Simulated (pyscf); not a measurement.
Bond scission: H₃C–O–CH(CH₃)–O• -> H₃C–O• + H₃C–CH=O

Gas phase, doublet surface, charge 0. Bonds broken: O2–C3. Bonds formed: none. Optimised with ωB97X-D3(BJ)/def2-SVP in PySCF.

Transition state (Å):

```xyz
12

C      0.7747    -0.8053     0.6805
O      0.2366     0.4628     0.8360
C     -0.2451     1.1630    -0.7580
O     -0.3707     0.3294    -1.6409
H      0.9723    -1.0087    -0.3919
H      1.6947    -0.9366     1.2755
H      0.0208    -1.5567     0.9923
H      0.8123     1.5317    -0.5186
C     -1.3252     2.1458    -0.3617
H     -1.4326     2.8869    -1.1687
H     -1.0720     2.6554     0.5766
H     -2.2779     1.6082    -0.2536
```

One imaginary mode, 646i cm⁻¹; descent along it reached the two sides named, in the forms told below.

```
bond   change  reactant side (Å)  saddle  product side
-----  ------  -----------------  ------  ------------
O2–C3  breaks              1.398   1.806           2.8
```

Electronic energies relative to the reactant's lowest minimum found (kcal/mol):

```json
[
 {"level": "ωB97X-D3(BJ)/def2-TZVP", "barrier": "23.1", "reaction energy": "+14.4", "reverse barrier": "8.7"},
 {"level": "PBE/def2-TZVP", "barrier": "7.0", "reaction energy": "+13.1", "reverse barrier": "-6.0"},
 {"level": "r²SCAN/def2-TZVP", "barrier": "12.6", "reaction energy": "+15.0", "reverse barrier": "-2.4"},
 {"level": "B3LYP-D3(BJ)/def2-TZVP", "barrier": "15.4", "reaction energy": "+11.7", "reverse barrier": "3.7"},
 {"level": "PBE0-D3(BJ)/def2-TZVP", "barrier": "19.2", "reaction energy": "+16.1", "reverse barrier": "3.2"},
 {"level": "M06-2X/def2-TZVP", "barrier": "24.4", "reaction energy": "+16.4", "reverse barrier": "8.0"},
 {"level": "ωB97M-D3(BJ)/def2-TZVP", "barrier": "21.6", "reaction energy": "+13.2", "reverse barrier": "8.5"},
 {"level": "HF/def2-TZVP", "barrier": "39.2", "reaction energy": "+7.1", "reverse barrier": "32.0"}
]
```

With ωB97M-D3(BJ)/def2-TZVP energies and thermal terms (ideal gas, 1 atm, RRHO with modes under 100 cm⁻¹ raised to 100, one conformer, R ln 2 for chiral ones without a mode under 150 cm⁻¹), in kcal/mol:

```json
[
 {"T (K)": "298", "ΔH‡": "19.3", "ΔG‡": "18.9", "ΔH": "+9.8", "ΔG": "-2.6"},
 {"T (K)": "600", "ΔH‡": "19.2", "ΔG‡": "18.5", "ΔH": "+9.4", "ΔG": "-15.0"},
 {"T (K)": "900", "ΔH‡": "18.9", "ΔG‡": "18.1", "ΔH": "+8.6", "ΔG": "-27.1"},
 {"T (K)": "1200", "ΔH‡": "18.4", "ΔG‡": "18.0", "ΔH": "+7.6", "ΔG": "-38.8"}
]
```

On the product side the descent ends in a complex, 4.2 kcal/mol under the separated species and 12.9 kcal/mol under the saddle at ωB97X-D3(BJ)/def2-TZVP. At r²SCAN the saddle lies under the separated products, which points to a path from their complex (located at ωB97X-D3(BJ) alone), and parting the products costs more than the saddle. At PBE this geometry lies under the product side: in single points on another level's saddle the reverse barrier vanishes, and the forward threshold there is about the reaction energy. This saddle turned up in a search for another step; its sides and bond changes are read from the two ends of the descent. The same reactant has an exit to more stable products, H₃C–O–CH=O + CH₃• (reaction energy -0.5 kcal/mol at ωB97M-D3(BJ)/def2-TZVP, against +13.2 kcal/mol here). That β-scission has a barrier of its own, which is not given here, so these energies alone don't say which exit is faster. H₃C–O–CH(CH₃)–O• lies 14.1 kcal/mol over its isomer H₃C–C•(OH)–CH₂–OH (electronic energy, ωB97M-D3(BJ)/def2-TZVP). H₃C–O• lies 7.0 kcal/mol over its isomer •H₂C–OH (electronic energy, ωB97M-D3(BJ)/def2-TZVP). One saddle was located; it need not be the lowest between these sides. The orbital near-degeneracy of the XH₃O or XH₃S radical is left out.
